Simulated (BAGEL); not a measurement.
**UHF/aug-cc-pVDZ (density fitting with qzvpp-jkfit) run of SiPH4Cl+ (SMILES [PH2+][SiH2]Cl)**

Aim: the energy change on altering one bond length of SiPH4Cl+ at UHF/aug-cc-pVDZ (density fitting with qzvpp-jkfit), from 2 runs. 

The results are computed with BAGEL 1.2.2.

3 further runs of the same task are left out: 3 set aside as unsound or not needed. Runs told in other sessions of the task aren't counted.

## Step 1: Starting point

SiPH4Cl+: 7 atoms, total charge +1, spin state doublet. SMILES: `[PH2+][SiH2]Cl`. The coordinates come from a GFN2-xTB relaxation. This is one conformer, not always the lowest.

Bond lengths: P1–Si2 2.422 Å, Si2–Cl3 1.961 Å, P1–H4 1.391 Å, P1–H5 1.391 Å, Si2–H6 1.456 Å, Si2–H7 1.462 Å. Angles: P1–Si2–Cl3 108.0°, P1–Si2–H6 97.3°, P1–Si2–H7 95.4°, Cl3–Si2–H6 118.5°, Cl3–Si2–H7 116.6°, Si2–P1–H4 116.9°, Si2–P1–H5 113.0°, H6–Si2–H7 115.5°, H4–P1–H5 97.6°.

## Step 2: A single-point energy at UHF/aug-cc-pVDZ (density fitting with qzvpp-jkfit)

The input, job.json:

```json
{ "bagel" : [

{
  "title" : "molecule",
  "basis" : "aug-cc-pvdz.json",
  "df_basis" : "qzvpp-jkfit",
  "angstrom" : true,
  "geometry" : [
    { "atom" : "P", "xyz" : [      -1.298530,       0.216930,      -0.350690 ] },
    { "atom" : "Si", "xyz" : [       0.906470,      -0.130240,       0.590350 ] },
    { "atom" : "Cl", "xyz" : [       0.948810,      -1.918810,       1.392180 ] },
    { "atom" : "H", "xyz" : [      -1.688430,      -0.641210,      -1.373930 ] },
    { "atom" : "H", "xyz" : [      -1.405610,       1.409140,      -1.058760 ] },
    { "atom" : "H", "xyz" : [       0.913740,       1.027050,       1.473130 ] },
    { "atom" : "H", "xyz" : [       1.623550,       0.037150,      -0.672280 ] }
  ]
},

{
  "title" : "uhf",
  "charge" : 1,
  "nopen" : 1
},

{
  "title" : "print",
  "file" : "orbitals.molden",
  "orbitals" : true
}

]}
```

The basis set aug-cc-pVDZ is read from a file made from the Basis Set Exchange's data (not shown).

Command:

```
$ BAGEL_NUM_THREADS=1 BAGEL job.json > job.out
```

The log of the run:

```text
* using 1 threads per process

  ===============================================================
  ===============================================================

  *** Geometry ***

  { "atom" : "P", "xyz" : [     -2.453866,      0.409938,     -0.662708 ] },
  { "atom" : "Si", "xyz" : [      1.712980,     -0.246118,      1.115600 ] },
  { "atom" : "Cl", "xyz" : [      1.792991,     -3.626025,      2.630839 ] },
  { "atom" : "H", "xyz" : [     -3.190670,     -1.211711,     -2.596351 ] },
  { "atom" : "H", "xyz" : [     -2.656218,      2.662889,     -2.000766 ] },
  { "atom" : "H", "xyz" : [      1.726718,      1.940843,      2.783812 ] },
  { "atom" : "H", "xyz" : [      3.068065,      0.070203,     -1.270425 ] },

  Number of auxiliary basis functions:      456

  Since a DF basis is specified, we compute 2- and 3-index integrals:
    o Being stored without compression. Storage requirement is 0.050 GB

  Number of basis functions:      117
  Number of electrons      :       50

    * METHOD: MOLECULE                             0.23

  *** Open-shell HF ***

  === Nuclear Repulsion ===
   190.8391932356

      * DIIS with orbital gradients will be used.

  === UHF iteration (aug-cc-pvdz.json) ===
      0      -1091.09870711          0.02533367           0.19
      1      -1091.23161379          0.00942731           0.20
      2      -1091.25175408          0.00400772           0.20
      3      -1091.25566996          0.00101176           0.20
      4      -1091.25623711          0.00027061           0.20
      5      -1091.25629924          0.00014503           0.20
      6      -1091.25632817          0.00006257           0.20
      7      -1091.25633504          0.00003463           0.20
      8      -1091.25633771          0.00001008           0.20
      9      -1091.25633786          0.00000370           0.20
     10      -1091.25633788          0.00000142           0.20
     11      -1091.25633789          0.00000058           0.20
     12      -1091.25633789          0.00000027           0.20
     13      -1091.25633789          0.00000010           0.20
     14      -1091.25633789          0.00000006           0.20
     15      -1091.25633789          0.00000004           0.20
     16      -1091.25633789          0.00000002           0.20
     17      -1091.25633789          0.00000001           0.20
    * SCF iteration converged.

    * S^2 (UHF) is 0.7605

    * Permanent dipole moment:
           (    0.951340,    -1.286725,     1.054918) a.u.

    * METHOD: UHF                                  3.80

    * METHOD: PRINT                                0.02

  ===============================================================
```

Run time: 4.5 s. Hardware: 1 thread of Arm Neoverse V2, shared host; peak memory 0.15 GiB.

## Step 3: The distorted shape at the same level

The input, input.json:

```json
{ "bagel" : [

{
  "title" : "molecule",
  "basis" : "aug-cc-pvdz.json",
  "df_basis" : "qzvpp-jkfit",
  "angstrom" : true,
  "geometry" : [
    { "atom" : "P", "xyz" : [   -3.062574,    0.494673,   -1.103541 ] },
    { "atom" : "Si", "xyz" : [    0.906470,   -0.130240,    0.590350 ] },
    { "atom" : "Cl", "xyz" : [    0.948810,   -1.918810,    1.392180 ] },
    { "atom" : "H", "xyz" : [   -3.452474,   -0.363467,   -2.126781 ] },
    { "atom" : "H", "xyz" : [   -3.169654,    1.686883,   -1.811611 ] },
    { "atom" : "H", "xyz" : [    0.913740,    1.027050,    1.473130 ] },
    { "atom" : "H", "xyz" : [    1.623550,    0.037150,   -0.672280 ] }
  ]
},
{ "title" : "uhf", "charge" : 1, "nopen" : 1 },
{ "title" : "print", "file" : "orbitals.molden", "orbitals" : true }

]}
```

The basis set aug-cc-pVDZ is read from a file made from the Basis Set Exchange's data (not shown).

Command:

```
$ BAGEL_NUM_THREADS=1 BAGEL input.json > input.out
```

The log of the run:

```text
* using 1 threads per process

  ===============================================================
  ===============================================================

  *** Geometry ***

  { "atom" : "P", "xyz" : [     -5.787426,      0.934796,     -2.085390 ] },
  { "atom" : "Si", "xyz" : [      1.712980,     -0.246118,      1.115600 ] },
  { "atom" : "Cl", "xyz" : [      1.792991,     -3.626025,      2.630839 ] },
  { "atom" : "H", "xyz" : [     -6.524230,     -0.686853,     -4.019034 ] },
  { "atom" : "H", "xyz" : [     -5.989778,      3.187747,     -3.423449 ] },
  { "atom" : "H", "xyz" : [      1.726718,      1.940843,      2.783812 ] },
  { "atom" : "H", "xyz" : [      3.068065,      0.070203,     -1.270425 ] },

  Number of auxiliary basis functions:      456

  Since a DF basis is specified, we compute 2- and 3-index integrals:
    o Being stored without compression. Storage requirement is 0.050 GB

  Number of basis functions:      117
  Number of electrons      :       50

    * METHOD: MOLECULE                             0.21

  *** Open-shell HF ***

  === Nuclear Repulsion ===
   152.9259134387

      * DIIS with orbital gradients will be used.

  === UHF iteration (aug-cc-pvdz.json) ===
      0      -1091.05554941          0.02344133           0.19
      1      -1091.17575868          0.00947987           0.20
      2      -1091.19589661          0.00411420           0.20
      3      -1091.20051118          0.00086599           0.20
      4      -1091.20101996          0.00023263           0.20
      5      -1091.20109463          0.00013464           0.20
      6      -1091.20112820          0.00007463           0.20
      7      -1091.20114116          0.00003085           0.20
      8      -1091.20114410          0.00001068           0.20
      9      -1091.20114453          0.00000362           0.20
     10      -1091.20114458          0.00000157           0.20
     11      -1091.20114459          0.00000070           0.20
     12      -1091.20114459          0.00000028           0.20
     13      -1091.20114459          0.00000010           0.20
     14      -1091.20114459          0.00000005           0.20
     15      -1091.20114459          0.00000003           0.20
     16      -1091.20114459          0.00000002           0.20
     17      -1091.20114459          0.00000001           0.20
     18      -1091.20114459          0.00000001           0.20
    * SCF iteration converged.

    * S^2 (UHF) is 0.7660

    * Permanent dipole moment:
           (   -1.593610,    -0.704819,    -0.093203) a.u.

    * METHOD: UHF                                  4.00

    * METHOD: PRINT                                0.02

  ===============================================================
```

Run time: 4.5 s. Hardware: 1 thread of Arm Neoverse V2, shared host; peak memory 0.15 GiB.

## Step 4: Summary of results

Level: UHF/aug-cc-pVDZ (density fitting with qzvpp-jkfit).

| quantity | value |
| --- | --- |
| first shape: total energy | -1091.25634 Eh |
| first shape: ⟨S²⟩ | 0.760 |
| distorted shape: total energy | -1091.20114 Eh |
| distorted shape: ⟨S²⟩ | 0.766 |
| energy change with the P1–Si2 bond stretched from 2.422 to 4.360 Å | 1.502 eV |

With the P1–Si2 bond stretched from 2.422 to 4.360 Å the energy rises by 1.50 eV (35 kcal/mol). The first shape isn't relaxed at this level, so the change isn't measured from a minimum.
